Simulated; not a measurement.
# One shape, several levels: BNH6 (SMILES [BH3-][NH3+])

Wanted: a comparison of 6 runs (B3LYP/STO-3G, SVWN5/STO-3G, r2SCAN/STO-3G, wB97X/STO-3G, MP2/STO-3G, FCI/STO-3G) of BNH6. 

Program for the calculation: unnamed code.

48 further runs of the same task are left out: 2 that didn't finish, 46 set aside as unsound or not needed.

### Step 1. The molecule

BNH6: 8 atoms, total charge 0, spin state singlet. As SMILES, `[BH3-][NH3+]`. The H5–B1 distance was set to 3.030 Å, away from the relaxed value. At this shape a bond of the SMILES string is far longer than usual.

Bond lengths: B1–N2 1.639 Å, B1–H3 1.212 Å, B1–H4 1.212 Å, N2–H6 1.015 Å, N2–H7 1.015 Å, N2–H8 1.015 Å. Angles: B1–N2–H6 110.9°, B1–N2–H7 110.9°, B1–N2–H8 110.9°, N2–B1–H3 105.3°, N2–B1–H4 105.3°, H6–N2–H7 108.0°, H6–N2–H8 108.0°, H7–N2–H8 108.0°, H3–B1–H4 113.3°.

### Step 2. The energy at B3LYP/STO-3G (run 1)

job.yaml reads:

```yaml
crystal:
  periodic: [false, false, false]
  atoms:
    - {symbol: B, position_ang: [-1.384849, -1.062899, -0.380900]}
    - {symbol: "N", position_ang: [-0.987049, -1.568799, 1.126200]}
    - {symbol: H, position_ang: [-1.271749, -2.042099, -1.086500]}
    - {symbol: H, position_ang: [-2.526149, -0.663999, -0.292700]}
    - {symbol: H, position_ang: [0.604400, 1.126600, -1.038400]}
    - {symbol: H, position_ang: [-1.052749, -0.806699, 1.793200]}
    - {symbol: H, position_ang: [-0.036949, -1.924999, 1.149800]}
    - {symbol: H, position_ang: [-1.607549, -2.310199, 1.435000]}
basis:
  gaussian:
    orbitals: STO-3G
hamiltonian:
  xc: {name: B3LYP}
accuracy: high
```

Started as:

```sh
$ dft run job.yaml --threads 1 --pin off --max-ram 2610MiB --events-out events.jsonl --progress --plain --runs-dir runs
```

Standard output:

```text
Warning: RAYON_NUM_THREADS=1 ignored (pool sized by the plan → 1); use --threads N
Functional definition: B3LYP
  name "B3LYP"
  parameter a0 = 0.2
  parameter ax = 0.72
  parameter ac = 0.81
  exchange = (1 - a0 - ax)*slater_x + ax*b88_x + a0*exact_x
  correlation = (1 - ac)*vwn_rpa_c + ac*lyp_c
274 factors; integrals over basis functions are off by at most 8.0e-9 eV
mean field evaluation 1: about -2223.1471 eV, gradient 1.7e1 eV
mean field evaluation 2: about -2209.5747 eV, gradient 3.4e1 eV
mean field evaluation 4: about -2222.7554 eV, gradient 2.9e1 eV
mean field evaluation 8: about -2228.4447 eV, gradient 1.3e-1 eV
mean field -2228.44475311 eV, -81.8938341827 hartree, gradient 2.0e-8 eV, S^2 0.000000; 0 other end points of the search recorded, 0 dependent functions left out
reference -2228.44478516 eV, -81.8938353607 hartree; 9, 9 occupied and 7, 7 virtual orbitals, 274 factors
Total energy: -2228.44478516 eV, -81.8938353607 hartree
```

Run time: 1.3 s. Hardware: 1 thread of Arm Neoverse V1, shared host; peak memory 0.096 GiB.

### Step 3. The energy at SVWN5/STO-3G (run 2)

run.yaml reads:

```yaml
crystal:
  periodic: [false, false, false]
  atoms:
    - symbol: B
      position_ang: [-1.384849, -1.062899, -0.380900]
    - symbol: "N"
      position_ang: [-0.987049, -1.568799, 1.126200]
    - symbol: H
      position_ang: [-1.271749, -2.042099, -1.086500]
    - symbol: H
      position_ang: [-2.526149, -0.663999, -0.292700]
    - symbol: H
      position_ang: [0.604400, 1.126600, -1.038400]
    - symbol: H
      position_ang: [-1.052749, -0.806699, 1.793200]
    - symbol: H
      position_ang: [-0.036949, -1.924999, 1.149800]
    - symbol: H
      position_ang: [-1.607549, -2.310199, 1.435000]
basis:
  gaussian: {orbitals: STO-3G}
hamiltonian: {xc: {name: SVWN5}}
accuracy: high
```

Started as:

```sh
$ dft run run.yaml --threads 1 --pin off --max-ram 2610MiB --events-out events.jsonl --progress --plain --runs-dir runs
```

Standard output:

```text
Warning: RAYON_NUM_THREADS=1 ignored (pool sized by the plan → 1); use --threads N
Functional definition: SVWN5
  name "SVWN5"
  exchange = slater_x
  correlation = vwn5_c
274 factors; integrals over basis functions are off by at most 8.0e-9 eV
mean field evaluation 1: about -2201.2893 eV, gradient 1.8e1 eV
mean field evaluation 2: about -2187.2715 eV, gradient 3.4e1 eV
mean field evaluation 4: about -2206.2664 eV, gradient 6.7e0 eV
mean field evaluation 8: about -2206.2664 eV, gradient 6.7e0 eV
mean field evaluation 16: about -2206.4248 eV, gradient 2.5e-7 eV
mean field -2206.42481422 eV, -81.0846163542 hartree, gradient 1.5e-8 eV, S^2 0.000000; 0 other end points of the search recorded, 0 dependent functions left out
reference -2206.42481641 eV, -81.0846164347 hartree; 9, 9 occupied and 7, 7 virtual orbitals, 274 factors
Total energy: -2206.42481641 eV, -81.0846164347 hartree
```

It took 0.89 s on 1 thread of Arm Neoverse V1, shared host.

Run 3 isn't shown in full; the table further down has it.

### Step 4. A single-point energy at wB97X/STO-3G (run 4)

job.yaml: that of step 2 with these lines changed.

```diff
@@ -4,3 +4,3 @@
     - {symbol: B, position_ang: [-1.384849, -1.062899, -0.380900]}
-    - {symbol: "N", position_ang: [-0.987049, -1.568799, 1.126200]}
+    - {symbol: N, position_ang: [-0.987049, -1.568799, 1.126200]}
     - {symbol: H, position_ang: [-1.271749, -2.042099, -1.086500]}
@@ -15,3 +15,3 @@
 hamiltonian:
-  xc: {name: B3LYP}
+  xc: {name: wB97X}
 accuracy: high
```

Started as:

```sh
$ dft run job.yaml --threads 1 --pin off --max-ram 2610MiB --events-out events.jsonl --progress --plain --runs-dir runs
```

Standard output, shortened:

```text
Warning: RAYON_NUM_THREADS=1 ignored (pool sized by the plan → 1); use --threads N
Functional definition: wB97X
  name "wB97X"
[...]
      + exact_x_lr(omega)
[...]
      + integral(e_c_pw_opposite_spin*poly(b97_u_opposite, 1, cos1, cos2, cos3, cos4))
274 factors; integrals over basis functions are off by at most 8.0e-9 eV
158 factors; integrals over basis functions are off by at most 1.1e-9 eV
[...]
mean field -2227.05048747 eV, -81.8425958656 hartree, gradient 3.9e-8 eV, S^2 0.000000; 0 other end points of the search recorded, 0 dependent functions left out
reference -2227.05048545 eV, -81.8425957912 hartree; 9, 9 occupied and 7, 7 virtual orbitals, 274 factors
Total energy: -2227.05048545 eV, -81.8425957912 hartree
```

It took 5.1 s on 1 thread of Arm Neoverse V1, shared host; peak memory 0.25 GiB.

Run 5 isn't shown in full; the table further down has it.

### Step 5. The energy at FCI/STO-3G (run 6)

molecule.yaml reads:

```yaml
crystal:
  periodic: [false, false, false]
  atoms:
    - symbol: B
      position_ang: [-1.384849, -1.062899, -0.380900]
    - symbol: N
      position_ang: [-0.987049, -1.568799, 1.126200]
    - symbol: H
      position_ang: [-1.271749, -2.042099, -1.086500]
    - symbol: H
      position_ang: [-2.526149, -0.663999, -0.292700]
    - symbol: H
      position_ang: [0.604400, 1.126600, -1.038400]
    - symbol: H
      position_ang: [-1.052749, -0.806699, 1.793200]
    - symbol: H
      position_ang: [-0.036949, -1.924999, 1.149800]
    - symbol: H
      position_ang: [-1.607549, -2.310199, 1.435000]
basis:
  gaussian:
    orbitals: STO-3G
correlation:
  method: fci
  frozen_orbitals: {B: 1, H: 0, "N": 1}
accuracy: high
```

Started as:

```sh
$ dft run molecule.yaml --threads 1 --pin off --max-ram 2610MiB --events-out events.jsonl --progress --plain --runs-dir runs
```

Standard output, shortened:

```text
Warning: RAYON_NUM_THREADS=1 ignored (pool sized by the plan → 1); use --threads N
Functional definition: HF
  name "HF"
[...]
274 factors; integrals over basis functions are off by at most 8.0e-9 eV
[...]
mean field -2210.47431964 eV, -81.2334329334 hartree, gradient 1.5e-8 eV, S^2 0.000000; 0 other end points of the search recorded, 0 dependent functions left out; unrestricted orbitals would lower it
[...]
unrestricted determinant -2214.84699656 eV, -81.3941258464 hartree, S^2 0.9869
2 core orbitals not correlated: weight in the atoms' cores, before any rotation towards them, 1.000 or more for the frozen orbitals, at most 0.000 for the correlated occupied ones
reference -2210.47431964 eV, -81.2334329334 hartree; 7, 7 occupied and 7, 7 virtual orbitals, 274 factors
state -2218.15307509 eV, -81.5156219916 hartree
Total energy: -2218.15307509 eV, -81.5156219916 hartree
```

Run time: 71 s. Hardware: 1 thread of Arm Neoverse V1, shared host; peak memory 0.93 GiB.

### Step 6. The series

```tsv
run	level	frozen core orbitals	energy (Eh)	wall time
1	B3LYP/STO-3G	–	-81.893835	1.3 s
2	SVWN5/STO-3G	–	-81.084616	0.89 s
3	r2SCAN/STO-3G	–	-81.840256	2.9 s
4	wB97X/STO-3G	–	-81.842596	5.1 s
5	MP2/STO-3G	2	-81.418888	0.1 s
6	FCI/STO-3G	2	-81.515622	71 s
```

### Step 7. Results

```
                                          quantity         value
                               run 6: total energy  -81.51562 Eh
run 6: correlation energy (2 core orbitals frozen)    -282.2 mEh
```

What this shows: Against full CI in this basis: MP2 +96.7 mEh. Totals of different functionals can't be ranked against each other. In run 5 the log says that unrestricted orbitals would lower the reference, so the values rest on an unstable closed-shell determinant (other closed-shell runs at this shape may share the fault). In runs 1, 2, 3, 4, 5, 6 the basis is minimal, so the values are rough. All runs together took 81 s, the longest 71 s.
